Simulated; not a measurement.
System: C4H5N, charge 0, singlet. C4H5N (1H-pyrrole, SMILES c1cc[nH]c1).
B3LYP-D3(BJ)/def2-TZVP minimum from the program:
```
N
H 1 1.0036
C 1 1.3709 2 125.06
C 1 1.3709 2 125.06 3 180.00
C 4 1.3739 1 107.64 2 -180.00
C 3 1.3739 1 107.64 2 180.00
H 3 1.0761 1 121.31 2 0.00
H 4 1.0761 1 121.31 2 0.00
H 6 1.0770 3 125.75 7 0.00
H 5 1.0770 4 125.75 8 0.00
```
Charge 0, spin multiplicity 1.

Atomisation energy term by term, kcal/mol (programs: the program). Open shells are spin-unrestricted; no spin-orbit coupling. Cores are frozen in correlated methods. Rows without X2C or -DK are non-relativistic. CBS(X,Y): correlation extrapolated as X^-3, Hartree-Fock from the larger set. A bracket is a step between two methods taken in the basis named. '+ core + X2C': CCSD(T) terms for core correlation (cc-pwCVTZ) and scalar relativity (cc-pVTZ-DK). Where a partner has so few electrons that a lower coupled-cluster level is exact, that level stands in.

```
term                                                basis  kcal/mol
-----------------------  --------------------------------  --------
Hartree-Fock                                      cc-pVQZ    766.51
CCSD correlation                     CBS(cc-pVTZ,cc-pVQZ)    278.61
(T)                                  CBS(cc-pVTZ,cc-pVQZ)     23.11
CCSDT(Q) - CCSD(T)                                cc-pVDZ      0.75
core correlation                                cc-pwCVTZ      5.49
scalar relativity                         X2C, cc-pVTZ-DK     -0.97
minus zero-point energy  B3LYP-D3(BJ)/def2-TZVP, harmonic    -51.62
sum: D0                                                      1021.9
```
